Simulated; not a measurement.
# Energy of Zr (space group No. 191) less that of hcp Zr, by level of theory

No measured value is used here.

| level (code) | value (meV/atom) |
|---|---|
| LDA | -15 |
| PBE | ___ |
| PBEsol | -9 |
| r²SCAN | -13 |

### Question
What belongs in the gaps?

### Answer

- PBE, value (meV/atom): -1

Each level is taken at its own relaxed cell. The program's density-functional and Hartree–Fock values are scalar-relativistic unless marked +SOC, with PAW data made under PBE.
